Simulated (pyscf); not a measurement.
Structures and frequencies: ωB97X-D3(BJ)/def2-SVP in PySCF.

### Question
Estimate by transition-state theory (the high-pressure limit) the rate constant of H₂N–Os(=O)(=O)(=O)–OH -> O=Os(=O)(=O)=O + NH₃ (singlet surface; N–Os, H–O broken, H–N formed) at 600 K, with ωB97M-D3(BJ)/def2-TZVP energies (ideal gas, 1 atm, RRHO with modes under 100 cm⁻¹ raised to 100, one conformer, R ln 2 for chiral ones without a mode under 150 cm⁻¹; no tunnelling).

### Answer
The electronic barrier is 14.1 kcal/mol and the thermal terms add -0.5, so ΔG‡ = 13.6 kcal/mol. With k_BT/h = 1.25e+13 s⁻¹ and RT = 1.192 kcal/mol, k = 1.4e+08 s⁻¹, a half-life of 4.9e-09 s through this channel alone. Wigner's tunnelling factor for 977i cm⁻¹ would be 1.23. A shift of 1 kcal/mol in the barrier changes k by a factor 2.3. On the reactant side the descent ends in a point of other shape or electronic state (no frequency run), 10.6 kcal/mol over the lowest minimum found and 3.7 kcal/mol under the saddle at ωB97X-D3(BJ)/def2-TZVP. On the product side the descent ends in a bound adduct, 10.6 kcal/mol under the separated species and 40.6 kcal/mol under the saddle at ωB97X-D3(BJ)/def2-TZVP. This is the saddle that the search found; another between the same sides may lie lower. Elements past Kr carry the def2 core potentials, without spin-orbit coupling.
